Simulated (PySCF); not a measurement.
## Calibrating a computed deprotonation enthalpy (ΔH)

Computed at ωB97X-D3(BJ)/ma-def2-TZVP // PBE0-D3(BJ)/ma-def2-SVP with PySCF (density fitting, grid level 2). ωB97X-D3(BJ) is ωB97X-V with D3(BJ) in place of VV10. Zero-point and thermal terms (298.15 K, 1 bar) come from unscaled PBE0-D3(BJ)/ma-def2-SVP harmonic frequencies, with soft modes damped to free rotors in the entropy.

```tsv
molecule	computed / kJ/mol	measured / kJ/mol
oxalic acid, `O=C(O)C(=O)O` (C2H2O4)	1379	1356
acrylic acid, `C=CC(=O)O` (C3H4O2)	1445	?
propionic acid, `CCC(=O)O` (C3H6O2)	1458	1454
ethylene glycol, `OCCO` (C2H6O2)	1533	1528
propionaldehyde, `CCC=O` (C3H6O)	1547	1530
cyclobutanone, `O=C1CCC1` (C4H6O)	1551	1536
methyl acetate, `COC(C)=O` (C3H6O2)	1577	1556
dimethyl ether, `COC` (C2H6O)	1738	1703
```

Fit a straight line to the complete rows and predict the measured value of acrylic acid, `C=CC(=O)O` (C3H4O2).

measured = 64.1 + 0.9473·computed (7 points, rms 8 kJ/mol, correlation 0.996). At 1445 this gives 1433 kJ/mol; the measured value is 1440 kJ/mol, so the fit is off by 7.

Measured values: NIST Chemistry WebBook, evaluated or the median of agreeing entries.

dimethyl ether: the gap is larger than usual, and may come from another state, site, conformer or species, from the functional or basis, or from an outlying measurement.

(acrylic acid) Structures, frequencies and single points took 9.4 min of wall time on 1 thread of Arm Neoverse V1 (shared host), launched as `OMP_NUM_THREADS=1 python redox_run.py task.json out`.
